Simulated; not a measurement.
Program: an electronic-structure code.

input.yaml

```yaml
crystal:
  periodic: [false, false, false]
  atoms:
    - { symbol: Si, position_ang: [0.352726, 0.015423, -0.038135] }
    - { symbol: Si, position_ang: [1.019607, -0.017045, 2.213727] }
    - { symbol: H, position_ang: [-0.154185, -0.263166, 3.113434] }
    - { symbol: H, position_ang: [2.029284, -1.104057, 2.431298] }
    - { symbol: H, position_ang: [1.640415, 1.297643, 2.580408] }
    - { symbol: H, position_ang: [1.553632, 0.209723, -0.914451] }
    - { symbol: H, position_ang: [-0.609359, 1.138808, -0.283601] }
    - { symbol: H, position_ang: [0.502726, 0.115423, -0.038135] }
basis:
  gaussian: { orbitals: cc-pVDZ }
hamiltonian:
  xc: pbe0
  dispersion: d4
neb:
  order_check: false
  images: 9
  f_tol: 0.05
  max_iterations: 8
  max_displacement: 0.02
  optimiser: lbfgs
  final_atoms:
    - { symbol: Si, position_ang: [0.35762283, 0.01339225, -0.03909746] }
    - { symbol: Si, position_ang: [1.02305795, -0.01346871, 2.21250677] }
    - { symbol: H, position_ang: [0.66106337, -1.32463054, 2.84411198] }
    - { symbol: H, position_ang: [2.50693554, 0.1772461, 2.31710904] }
    - { symbol: H, position_ang: [0.34167164, 1.08869914, 2.96765827] }
    - { symbol: H, position_ang: [1.06315424, -1.06828874, -0.8016387] }
    - { symbol: H, position_ang: [0.69037707, 1.33650067, -0.66183346] }
    - { symbol: H, position_ang: [-1.12168065, -0.20945017, -0.14491542] }
  initial_path: idpp
```

Launched with:

```bash
$ dft run input.yaml --threads 1 --pin off --max-ram 2048MiB --backend cpu --events-out ev --progress --plain --runs-dir out
```

What happens when this is run, and what is wrong with the input?

The last atom was typed 0.18 Å from the first. The program accepted the input, but its numbers aren't properties of this system. The calculation hadn't finished when its time ran out.

```
WARN: NEB end point (image 0): max|allowed force component| = 3.668e3 eV/Å (the criterion of neb.relax_end_points is 1.000e-2). That is over neb.f_tol: it is no minimum, so the barrier can be far off. Relax it first
NEB end point (image 10): max|allowed force component| = 1.461e-3 eV/Å (the criterion of neb.relax_end_points is 1.000e-2)
NEB iter   1: max|band force component| = 8.244e2 eV/Å  barrier→ = 0.0000 eV  barrier← = 452.4129 eV  Δτ_max = 0.0200 Å  (222 SCF iters)
NEB iter   2: max|band force component| = 5.713e2 eV/Å  barrier→ = 0.0000 eV  barrier← = 452.4129 eV  Δτ_max = 0.0200 Å  (166 SCF iters)
NEB iter   3: max|band force component| = 4.107e2 eV/Å  barrier→ = 0.0000 eV  barrier← = 452.4129 eV  Δτ_max = 0.0200 Å  (174 SCF iters)
NEB iter   4: max|band force component| = 3.051e2 eV/Å  barrier→ = 0.0000 eV  barrier← = 452.4129 eV  Δτ_max = 0.0200 Å  (176 SCF iters)
NEB iter   5: max|band force component| = 2.420e2 eV/Å  barrier→ = 0.0000 eV  barrier← = 452.4129 eV  Δτ_max = 0.0200 Å  (180 SCF iters)
NEB iter   6: max|band force component| = 2.032e2 eV/Å  barrier→ = 0.0000 eV  barrier← = 452.4129 eV  Δτ_max = 0.0200 Å  (182 SCF iters)
Error: SIGTERM received: run cancelled behind 394 evaluations of the mean field
```

The PBE0-D4/cc-pVDZ path search behind this (8 atoms in its input) was stopped at its time limit after 90 s of wall time on one thread of Intel Xeon Platinum 8488C (Sapphire Rapids), with a peak memory of 0.14 GiB. The host was shared, so the time is rough. The program was a development build.
